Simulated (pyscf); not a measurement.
PySCF, gas phase, ωB97X-D3(BJ)/def2-SVP geometries.

**Question.** Estimate by transition-state theory (the high-pressure limit) the rate constant of F–CH(F)–CH₂–CH(Cl)–Cl (SMILES FC(F)CC(Cl)Cl) → H₃C–CH(Cl)–Cl (SMILES CC(Cl)Cl) + F–C:–F (SMILES F[C]F) [singlet] (singlet surface; C–C, C–H broken, C–H formed) at 1200 K, with ωB97M-D3(BJ)/def2-TZVP energies (ideal gas, 1 atm, RRHO with modes under 100 cm⁻¹ raised to 100, one conformer, R ln 2 for chiral ones without a mode under 150 cm⁻¹; no tunnelling).

**Answer.** The electronic barrier is 126.8 kcal/mol and the thermal terms add -5.0, so ΔG‡ = 121.8 kcal/mol. With k_BT/h = 2.50e+13 s⁻¹ and RT = 2.385 kcal/mol, k = 1.7e-09 s⁻¹. Wigner's tunnelling factor for 1153i cm⁻¹ would be 1.08. A shift of 1 kcal/mol in the barrier changes k by a factor 1.5. On the reactant side the descent ends in a point that may be a rotor saddle (no frequency run), 5.9 kcal/mol over the lowest minimum found and 123.1 kcal/mol under the saddle at ωB97X-D3(BJ)/def2-TZVP. At ωB97X-D3(BJ)/def2-TZVP the barrier from the zero used here is 129.0 kcal/mol. The same reactants have a lower exit, to F–C•(F)–CH₂–CH(Cl)–Cl + H• (no saddle counted: cutting one bond costs +108.6 kcal/mol at ωB97M-D3(BJ)/def2-TZVP, against +126.8 kcal/mol here). This is the saddle that the search found; another between the same sides may lie lower.
